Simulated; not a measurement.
Two isomers of C3H6FN: A = `CC(F)C=N`, B = `CCC(=N)F`.

Isolated molecules relaxed with PBE0-D4/def2-TZVP; ΔE leaves out vibrations. CCSD(T)/CBS is the MP2 limit (def2-TZVPP, def2-QZVPP) plus CCSD(T) − MP2 in def2-TZVPP, frozen cores. Functionals use def2-TZVPP. B3LYP here is the variant with VWN-RPA as its local correlation; programs differ in this. One conformer a species, not always the lowest.

A:

Z-matrix (Å, degrees):
```
C
C 1 1.511
H 1 1.091 2 110.3
H 1 1.092 2 110.2 3 119.7
H 1 1.092 2 110.2 3 -120.5
F 2 1.384 1 109.4 3 59.4
C 2 1.503 1 112.2 3 -179.0
H 2 1.098 1 110.3 3 -57.9
N 7 1.258 2 126.7 1 -119.6
H 7 1.095 2 114.5 1 60.0
H 9 1.023 7 109.9 2 -0.7
```

B:

Z-matrix (Å, degrees):
```
C
C 1 1.525
H 1 1.092 2 110.9
H 1 1.091 2 110.2 3 -119.6
H 1 1.091 2 111.2 3 120.5
C 2 1.486 1 112.5 3 -60.9
H 2 1.090 1 111.3 3 59.5
H 2 1.095 1 109.8 3 178.9
F 6 1.357 2 111.6 1 -62.4
N 6 1.247 2 126.4 1 117.2
H 10 1.018 6 111.6 2 -179.8
```

Problem. Which isomer does CCSD(T)/CBS put lower? Give the gap. (An estimate is asked.)

Solution. Computed: B, by 11.2 kcal/mol.

Problem. Give E(B) − E(A) in kcal/mol with ωB97M-V, B3LYP-D4, CCSD/def2-TZVPP, B3LYP, MP2/def2-TZVPP, CCSD(T)/def2-TZVPP, PBE0-D4. (Estimate.)

Solution. The program gave: ωB97M-V -12.2, B3LYP-D4 -12.0, CCSD/def2-TZVPP -11.2, B3LYP -12.1, MP2/def2-TZVPP -12.6, CCSD(T)/def2-TZVPP -11.4, PBE0-D4 -12.8. None reverses the order clearly.

Largest T1 diagnostic: 0.012.

Wall times of runs on species here (11 atoms): PBE0-D4/def2-TZVPP single point (2 runs), 2.1 to 2.4 s each; B97M-V/def2-TZVPP single point, 7 s; MP2/def2-QZVPP single point (2 runs), 25 s each; CCSD(T)/def2-TZVPP single point (2 runs), 2.3 to 2.6 min each. They ran on 4 threads of Arm Neoverse V1. The hosts were shared, so the times are rough. The program was a development build.
